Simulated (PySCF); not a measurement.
An unknown is described by computed data only.

Formula: C3H7N.

- NMR, other nuclei: isotropic shieldings of nuclei other than C and H, by class: 226 (1 N) ppm [GIAO B97-2/pcSseg-2]
- Dipole: 1.27 D [B97-2/pcSseg-2]
- 13C NMR: chemical shifts (computed TMS as zero) by class: 152.1 (1 C), 121.4 (1 C), 53.1 (1 C) ppm [GIAO B97-2/pcSseg-2]
- 1H NMR: chemical shifts (computed TMS as zero) by class: 6.44 (1 H), 5.39 (1 H), 5.25 (1 H), 3.47 (2 H), 0.50 (2 H) ppm [GIAO B97-2/pcSseg-2]
- Rotational structure: rotational constants A, B, C: 25.588, 4.288, 4.165 GHz [PBE0-D3(BJ)/def2-TZVP]

Gas-phase values; electronic properties from PySCF, density fitting. Levels stand in brackets. The structure is a single PBE0-D3(BJ)/def2-TZVP conformer in the gas phase; no vibrational or solvent corrections. NMR classes are plain means over equivalent atoms (diastereotopic ones count apart unless rotation or inversion swaps them), as if these changed places fast.

**Question.** Give a SMILES that accounts for the data.

**Answer.** Numbering: `[CH2:1]=[CH:2][CH2:3][NH2:4]`. Its formula, C3H7N, gives 1 degree of unsaturation: 0 rings and 1 π bond in the structure found. 3 carbons fall into 3 classes; from least to most shielded: alkene CH carbon [C2] (152.1 ppm), terminal =CH2 carbon [C1] (121.4 ppm), sp3 carbon bound to nitrogen [C3] (53.1 ppm). Hydrogen classes from least to most shielded: 1 H on an alkene CH carbon, C2 (6.44 ppm), 1 H on a terminal =CH2 carbon, C1 (5.39 ppm), 1 H on a terminal =CH2 carbon, C1 (5.25 ppm), 2 H on an sp3 carbon bound to nitrogen, C3 (3.47 ppm), 2 H on a primary amine nitrogen, N4 (0.50 ppm). The other shieldings belong to: 226 ppm, primary amine nitrogen [N4]. The optimised geometry has point group C1 and is an asymmetric top. Structure: `NCC=C`. Computed isomers that give other values at the same levels: `C1CNC1` (13C chemical shifts (computed TMS as zero) by class: 52.6 (2 C), 24.5 (1 C) ppm); `NC1CC1` (13C chemical shifts (computed TMS as zero) by class: 28.9 (1 C), 10.9 (2 C) ppm). The assignments are read from this structure; whether some other isomer fits the data as well wasn't checked.

Shape of the structure used: `[CH2:1]=[CH:2][CH2:3][NH2:4]`: C1–C2–C3–N4 -126°, H–N4–C3–C2 -175°, H–N4–C3–C2 66°.

Wall-clock times with 11 atoms in the input: B97-2/pcSseg-2 NMR shielding (3 runs), 14 to 31 s each; PBE0-D3(BJ)/def2-TZVP geometry optimisation, 2.1 min. They ran on one thread of various Arm Neoverse and Intel Xeon processors. This isn't a like-for-like benchmark. The hosts were shared with other jobs.
